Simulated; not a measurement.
Consider vertical energies of changing the electron count of C3H6O2, SMILES CC(O)C=O (Python API).

Script `ip_c3h6o2.py`:
```python
"""Removing and adding an electron on C3H6O2 at fixed geometry."""

from dataclasses import dataclass
import logging
import sys

import dft as az
from ase import Atoms

logging.basicConfig(stream=sys.stdout, format="%(name)s: %(message)s")
logger = logging.getLogger("c3h6o2")
logger.setLevel(logging.INFO)


@dataclass(frozen=True)
class Settings:
    basis: str = "def2-SVPD"
    functional: str = "r2scan0"


cfg = Settings()


def single_point(molecule, charge=0, unpaired=0):
    calc = molecule.calculation().basis(gaussian=cfg.basis).functional(cfg.functional)
    if charge:
        calc = calc.charge(charge)
    if unpaired:
        calc = calc.spin("collinear", total=unpaired)
    return calc.run(threads=1, pin="off").report["free_energy_ev"]


def main() -> None:
    atoms = Atoms(["C", "C", "O", "C", "O", "H", "H", "H", "H", "H", "H"], positions=[
        [-1.0693, 0.0959, 0.6596],
        [0.3255, -0.1488, 0.292],
        [1.0834, 0.9912, 0.6102],
        [0.5266, -0.4819, -1.1868],
        [1.3097, -0.0016, -1.9305],
        [-1.2121, 0.4057, 1.7087],
        [-1.4679, 1.0039, 0.0879],
        [-1.7229, -0.6999, 0.4222],
        [0.7016, -0.9844, 0.9098],
        [1.8361, 1.0326, -0.0168],
        [-0.2454, -1.2696, -1.5358],
    ])
    system = az.Crystal.molecule_from_ase(atoms)

    # total-energy differences at one geometry
    parent = single_point(system, 0, 0)
    cation = single_point(system, 1, 1)
    logger.info(f"E(N)   = {parent:.5f} eV")
    logger.info(f"E(N-1) = {cation:.5f} eV  (1 unpaired)")
    logger.info(f"vertical ionisation energy {cation - parent:.3f} eV")
    anion = single_point(system, -1, 1)
    logger.info(f"E(N+1) = {anion:.5f} eV  (1 unpaired)")
    logger.info(f"vertical electron affinity {parent - anion:.3f} eV" + ("" if anion < parent else " (unbound in this basis)"))
    logger.info(f"fundamental gap IP - EA = {cation + anion - 2 * parent:.3f} eV")


if __name__ == "__main__":
    main()
```

What does it cost to change the electron count at this fixed geometry?

At this unrelaxed geometry removing an electron costs 10.18 eV and an added one is unbound in this basis (by 0.88 eV).

What the script printed:

```console
$ python ip_c3h6o2.py
c3h6o2: E(N)   = -7292.27473 eV
c3h6o2: E(N-1) = -7282.09950 eV  (1 unpaired)
c3h6o2: vertical ionisation energy 10.175 eV
c3h6o2: E(N+1) = -7291.39779 eV  (1 unpaired)
c3h6o2: vertical electron affinity -0.877 eV (unbound in this basis)
c3h6o2: fundamental gap IP - EA = 11.052 eV
```

What to keep in mind:
- Total energies depend on the basis set; only differences at equal settings carry meaning.
- The geometry is a force-field or estimated start, not a minimum of this method, and the basis set is short of its limit. All parts are taken at fixed geometry, without zero-point energy. At an unrelaxed start these energies can be a whole eV from those at the minimum, and a small affinity can change sign.
- A negative electron affinity means that the anion is unbound here; its size hangs on the basis and tends to about zero as the basis grows, and so does its part in any gap built on it.
- Finished in 63 s on 1 thread of Arm Neoverse V2 (shared host), peak memory 0.52 GiB.
